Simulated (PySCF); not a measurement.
C3H6Cl (SMILES [CH2-]CCCl), charge -1, singlet, at the geometry of the source list (in this run its highest filled SCF level lies above zero, so its values depend strongly on the basis, on diffuse functions most of all), atoms displaced at random by about 0.02 Å a coordinate. Base run: PySCF with HF/STO-3G.

Here is a job for PySCF.
```python
from pyscf import gto, scf
from pyscf.geomopt import geometric_solver

mol = gto.Mole()
mol.atom = '''
    C     0.031302   -0.679152    0.005627
    C     1.540409   -0.284912   -0.017688
    C    -0.815146    0.551201   -0.008135
    H    -0.170055   -1.295010    0.881915
    H    -0.198592   -1.248455   -0.892466
    Cl   -2.581260    0.054416   -0.019898
    H     1.769572    0.319003   -0.864778
    H     1.755992    0.314783    0.913924
    H    -0.683334    1.208097    0.884200
    H    -0.665338    1.179437   -0.873118
'''
mol.basis = 'sto-3g'
mol.charge = -1
mol.spin = 0
mol.verbose = 3
mol.build()

def method(m):
    mf = scf.RHF(m)
    return mf

conv, mol_eq = geometric_solver.kernel(method(mol), maxsteps=100)
print('optimisation converged:', conv)
print(mol_eq.tostring(format='xyz'))
mf = method(mol_eq)
mf.kernel()
```

Each row names what was changed in the base input (with any setting that the change needs).

| change | ΔE vs base (kcal/mol) | optimiser steps | core-seconds (rough) |
|---|---|---|---|
| base | 0.000 | 7 | 7 |
| convergence_set = GAU_TIGHT | 0.000 | 12 | 10 |
| convergence_set = GAU_LOOSE | 0.000 | 7 | 6 |
| coordsys = cart | 0.000 | 22 | 20 |
| trust = 0.5 | 0.000 | 7 | 7 |
| coordsys = hdlc | 0.000 | 9 | 7 |
| coordsys = dlc | 0.000 | 7 | 7 |
